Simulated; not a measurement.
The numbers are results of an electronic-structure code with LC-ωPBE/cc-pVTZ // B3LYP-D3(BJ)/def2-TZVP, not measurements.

Input:
```yaml
crystal:
  periodic: [false, false, false]
  atoms:
    - { symbol: C, position_ang: [0.226102, -0.996939, 0.138039] }
    - { symbol: C, position_ang: [1.073043, 0.234498, -0.064024] }
    - { symbol: C, position_ang: [-0.226077, 0.997069, -0.137145] }
    - { symbol: C, position_ang: [-1.073018, -0.234365, 0.064936] }
    - { symbol: H, position_ang: [0.46276, -2.04095, 0.280571] }
    - { symbol: H, position_ang: [1.745876, 0.501748, 0.7669] }
    - { symbol: H, position_ang: [1.695148, 0.250058, -0.973516] }
    - { symbol: H, position_ang: [-0.462819, 2.040634, -0.282697] }
    - { symbol: H, position_ang: [-1.744795, -0.501488, -0.766804] }
    - { symbol: H, position_ang: [-1.69622, -0.250264, 0.973741] }
basis:
  gaussian: { orbitals: cc-pVTZ }
hamiltonian:
  xc: lc_wpbe
magnetization:
  spin_polarized: true
  initial_magnetization: 2
```

Output:

```
WARN dft: RAYON_NUM_THREADS=2 ignored (pool sized by the plan → 2); use --threads N
Functional definition: LC-wPBE
1016 factors; their error is unknown
340 factors; integrals over basis functions are off by at most 1.6e-5 eV
mean field evaluation 1: about -4237.1751 eV, gradient 2.5e1 eV
mean field evaluation 2: about -4238.9506 eV, gradient 1.8e1 eV
mean field evaluation 4: about -4240.3693 eV, gradient 5.2e-1 eV
mean field evaluation 8: about -4240.3558 eV, gradient 2.5e-1 eV
mean field evaluation 16: about -4240.3560 eV, gradient 5.3e-5 eV
mean field -4240.35599978 eV, -155.8302087753 hartree, gradient 5.3e-5 eV, S^2 2.014311; 0 other end points of the search recorded, 0 dependent functions left out
reference -4240.35599978 eV, -155.8302087755 hartree; 16, 14 occupied and 188, 190 virtual orbitals, 1016 factors
Total energy: -4240.35599978 eV, -155.8302087755 hartree
```
